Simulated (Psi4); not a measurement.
# AlH3Cl− (SMILES [H][Al-]([H])([H])[Cl]): B2PLYP/6-311+G(d,p) (density fitting, density fitting for correlation, sweep point 6)

What is the vertical electron affinity of AlH3Cl− at B2PLYP/6-311+G** (density fitting, density fitting for correlation, sweep point 6)? 

The calculation is run with Psi4 1.11.

4 further runs of the same task are left out: 4 set aside as unsound or not needed.

### Step 1. The system as given

AlH3Cl− has 5 atoms, charge -1, and is taken as a singlet. SMILES: `[H][Al-]([H])([H])[Cl]`. The shape comes from GFN2-xTB, which is rough for such elements, and wasn't checked as a minimum.

Bond lengths: Al1–Cl2 2.096 Å, Al1–H3 1.609 Å, Al1–H4 1.608 Å, Al1–H5 1.609 Å. Angles: Cl2–Al1–H3 107.0°, Cl2–Al1–H4 107.2°, Cl2–Al1–H5 107.4°, H3–Al1–H4 111.6°, H3–Al1–H5 111.7°, H4–Al1–H5 111.8°.

### Step 2. A single-point energy at B2PLYP/6-311+G(d,p) (density fitting, density fitting for correlation, sweep point 6)

The input, calc.dat:

```
memory 1600 mb

molecule system {
  -1 1
  Al    -0.002450     0.000420    -0.134210
  Cl     0.013850    -0.018360     1.961810
  H      1.532100     0.011680    -0.616990
  H     -0.775390     1.334390    -0.590440
  H     -0.768110    -1.328130    -0.620160
  symmetry c1
}

set basis 6-311+G**
set puream true
set scf_type df
set num_frozen_docc 10
set dft_radial_points 99
set dft_spherical_points 590

E, wfn = energy("b2plyp", return_wfn=True)
```

Started as:

```console
$ psi4 calc.dat calc.out -n 1
```

calc.out:

```text
[...]
  Running in c1 symmetry.
[...]
  Nuclear repulsion =   78.229455153542773
[...]
  Multiplicity = 1
[...]
  Nalpha       = 17
  Nbeta        = 17
[...]
    Number of basis functions: 78
[...]
   @DF-RKS iter   1:  -704.13522560864931   -5.05443e-01   4.48495e-03 DIIS/ADIIS
[...]
   @DF-RKS iter   7:  -704.20261811664159   -1.41289e-08   4.16397e-07 DIIS
[...]
    Orbital Energies [Eh]
    ---------------------
    Doubly Occupied:
       1A   -102.700807     2A    -56.819558     3A     -9.698699
       4A     -7.337416     5A     -7.335026     6A     -7.335023
       7A     -4.217548     8A     -2.674618     9A     -2.671689
      10A     -2.671684    11A     -0.722611    12A     -0.302404
      13A     -0.203513    14A     -0.203383    15A     -0.203367
      16A     -0.134025    17A     -0.133666
[...]
  @DF-RKS Final Energy:  -704.20261811664159
   => Energetics <=
    Nuclear Repulsion Energy =             78.2294551535427729
    One-Electron Energy =               -1137.6910262770286408
    Two-Electron Energy =                 378.2901795904269875
    DFT Exchange-Correlation Energy =     -23.0312265835827752
    Empirical Dispersion Energy =           0.0000000000000000
    VV10 Nonlocal Energy =                  0.0000000000000000
    Total Energy =                       -704.2026181166415881
[...]
 Multipole Moments:
 ------------------------------------------------------------------------------------
     Multipole            Electronic (a.u.)      Nuclear  (a.u.)        Total (a.u.)
 ------------------------------------------------------------------------------------
 L = 1.  Multiply by 2.5417464519 to convert [e a0] to [Debye]
 Dipole X            :          0.0298712           -0.0271630            0.0027083
 Dipole Y            :         -0.0554682            0.0423776           -0.0130905
 Dipole Z            :          5.4549963           -4.3269246            1.1280717
 Magnitude           :                                                    1.1281509
[...]
```

Run time: 4.5 s. Hardware: 1 thread of Intel Xeon Platinum 8488C (Sapphire Rapids), shared host; peak memory 0.73 GiB.

### Step 3. Doublet [AlH3Cl]2−

The input, calc.inp:

```
memory 1.6 GB

molecule m {
  -2 2
  Al    -0.002450     0.000420    -0.134210
  Cl     0.013850    -0.018360     1.961810
  H      1.532100     0.011680    -0.616990
  H     -0.775390     1.334390    -0.590440
  H     -0.768110    -1.328130    -0.620160
  symmetry c1
}

set {
  basis                6-311+G**
  reference            uks
  puream               true
  scf_type             df
  num_frozen_docc      10
  dft_radial_points    99
  dft_spherical_points 590
  maxiter              150
}

e = energy('b2plyp')
```

Started as:

```console
$ psi4 calc.inp calc.out -n 1
```

calc.out:

```text
[...]
  Running in c1 symmetry.
[...]
  Nuclear repulsion =   78.229455153542773
[...]
  Multiplicity = 2
[...]
  Nalpha       = 18
  Nbeta        = 17
[...]
    Number of basis functions: 78
[...]
   @DF-UKS iter   1:  -703.78548391730749   -1.55701e-01   5.96081e-03 DIIS/ADIIS
[...]
   @DF-UKS iter  10:  -704.03398117828579   -6.97625e-07   6.15099e-07 DIIS
[...]
   @S^2 Observed:                7.500640663E-01
[...]
    Orbital Energies [Eh]
    ---------------------
    Alpha Occupied:
       1A   -102.591066     2A    -56.698865     3A     -9.589130
       4A     -7.227686     5A     -7.225378     6A     -7.225376
       7A     -4.096886     8A     -2.553983     9A     -2.550858
      10A     -2.550852    11A     -0.613160    12A     -0.186602
      13A     -0.092670    14A     -0.092656    15A     -0.086701
      16A     -0.013636    17A     -0.013282    18A      0.189452
    Alpha Virtual:
      19A      0.251921    20A      0.251928    21A      0.259241
      22A      0.324324    23A      0.337367    24A      0.337369
      25A      0.390417    26A      0.401462    27A      0.401906
[...]
  @DF-UKS Final Energy:  -704.03398117828579
   => Energetics <=
    Nuclear Repulsion Energy =             78.2294551535427729
    One-Electron Energy =               -1141.4325949281071644
    Two-Electron Energy =                 382.2378601983340900
    DFT Exchange-Correlation Energy =     -23.0687016020556790
    Empirical Dispersion Energy =           0.0000000000000000
    VV10 Nonlocal Energy =                  0.0000000000000000
    Total Energy =                       -704.0339811782857851
[...]
 Multipole Moments:
 ------------------------------------------------------------------------------------
     Multipole            Electronic (a.u.)      Nuclear  (a.u.)        Total (a.u.)
 ------------------------------------------------------------------------------------
 L = 1.  Multiply by 2.5417464519 to convert [e a0] to [Debye]
 Dipole X            :          0.0659915           -0.0271630            0.0388285
 Dipole Y            :         -0.1042496            0.0423776           -0.0618720
 Dipole Z            :         10.4727940           -4.3269246            6.1458694
 Magnitude           :                                                    6.1463035
[...]
```

It took 7.8 s on 1 thread of Intel Xeon Platinum 8488C (Sapphire Rapids), shared host; peak memory 0.73 GiB.

### Step 4. What came out

Level: B2PLYP/6-311+G** (density fitting, density fitting for correlation, sweep point 6), 10 core orbitals frozen.

| quantity | value |
| --- | --- |
| singlet AlH3Cl−: total energy | -704.27830 Eh |
| singlet AlH3Cl−: HOMO energy (SCF part's orbitals) | -3.64 eV |
| singlet AlH3Cl−: LUMO energy (SCF part's orbitals) | 4.24 eV |
| singlet AlH3Cl−: HOMO–LUMO gap (to an unbound level, set by the basis) | 7.88 eV |
| doublet [AlH3Cl]2−: total energy | -704.11091 Eh |
| doublet [AlH3Cl]2−: HOMO energy (SCF part's orbitals) (highest over α and β) | 5.16 eV |
| doublet [AlH3Cl]2−: LUMO energy (SCF part's orbitals) (lowest over α and β) | 6.86 eV |
| doublet [AlH3Cl]2−: ⟨S²⟩ | 0.750 |
| vertical electron affinity (to the doublet dianion) | -4.555 eV |

What this shows: The dianion lies 4.55 eV (105 kcal/mol) above the anion: the electron isn't bound at this level, and such a value depends on the basis. The HOMO (doublet [AlH3Cl]2−) lies at positive energy, 5.16 eV; only total energies tell whether the electron is bound.
